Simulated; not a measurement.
Breaking the C1–Cl2 bond in CH3Cl (SMILES CCl) (multiplicity 1 held, fragments rigid). Energies count from the point at 1.794 Å.
Geometry at that point (charge 0, multiplicity 1):
```xyz
5

C     -1.1320    -0.0580    -0.0264
Cl     0.6595     0.0338     0.0154
H     -1.4222    -0.7002    -0.8524
H     -1.4752    -0.4716     0.9171
H     -1.5225     0.9452    -0.1677
```

U- levels take the lowest unrestricted solution at each point, which mixes spins at long bonds. Active spaces are followed from a long bond inwards. Levels need not reach the same state.

Cores are frozen in the correlated methods.

The values were computed with an electronic-structure code (Gaussian orbitals). Values without a source in brackets are computed.

Energies in eV.

```
R (Å)  U-HF/cc-pV(T+d)Z  U-B3LYP/cc-pV(T+d)Z  U-MP2/cc-pV(T+d)Z  U-CCSD(T)/cc-pV(T+d)Z  FIC-MRCISD+Q on CASSCF(6,4)/cc-pV(T+d)Z
-----  ----------------  -------------------  -----------------  ---------------------  ---------------------------------------
1.436              2.58                 2.50               2.46                   2.54                                     2.55
1.615              0.43                 0.45               0.40                   0.44                                     0.44
1.794              0.00                 0.00               0.00                   0.00                                     0.00
1.974              0.33                 0.25               0.34                   0.29                                     0.28
2.153              0.96                 0.78               0.97                   0.86                                     0.84
2.422              1.85                 1.69               2.54                   1.88                                     1.77
2.692              2.25                 2.53               3.39                   2.80                                     2.57
3.140              2.47                 3.29               3.89                   3.61                                     3.39
3.589              2.53                 3.60               4.03                   3.81                                     3.70
4.127              2.55                 3.76               4.08                   3.87                                     3.80
4.845              2.56                 3.83               4.10                   3.88                                     3.83
5.742              2.57                 3.85               4.11                   3.89                                     3.84
```

Doubts at one or more of the structures used: a spin-contaminated determinant (U-HF/cc-pV(T+d)Z, U-B3LYP/cc-pV(T+d)Z, U-MP2/cc-pV(T+d)Z, U-CCSD(T)/cc-pV(T+d)Z); T1 above 0.05 (U-CCSD(T)/cc-pV(T+d)Z); the program's own flag: other amplitudes (U-CCSD(T)/cc-pV(T+d)Z); active orbitals that take no part (FIC-MRCISD+Q on CASSCF(6,4)/cc-pV(T+d)Z).

The program is a quantum-chemistry and plane-wave code.
